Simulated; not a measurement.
System: wurtzite ZnSe (metastable phase). Method: PBE-D4 (plane waves, PAW).

Numerical settings: plane-wave cutoff 520 eV, 12×12×6 k mesh (along the axes of the cell as run), Fermi–Dirac smearing 0.01 eV, scalar-relativistic PAW data made under PBE.

Energies at three volumes about the minimum:

```tsv
V (Å³/atom)	E − E_lowest (meV/atom)
22.223	1.84
22.677	0.00
23.130	1.72
```

### Question
Fit a parabola by hand: where is the minimum, and what is the bulk modulus?

### Answer
Slopes: (0.00 − 1.84)/(22.677 − 22.223) = -4.053 and (1.72 − 0.00)/(23.130 − 22.677) = 3.797 meV/Å³. Curvature E″ = 2 × (3.797 − (-4.053))/(23.130 − 22.223) = 17.310 meV/Å⁶. From the middle of the first interval, the slope vanishes at V0 = 22.4500 − (-4.053)/17.310 = 22.684 Å³/atom. B = V0 E″ = 22.684 × 17.310 meV/Å³ × 0.1602 GPa per meV/Å³ = 62.9 GPa. The full Birch–Murnaghan fit to all volumes gives V0 = 22.676 Å³/atom and B0 = 62.8 GPa.

Shape and atoms are relaxed at each volume.

Note: the bulk modulus comes from volumes at which shape and atoms were relaxed.

The program is a quantum-chemistry and plane-wave code.
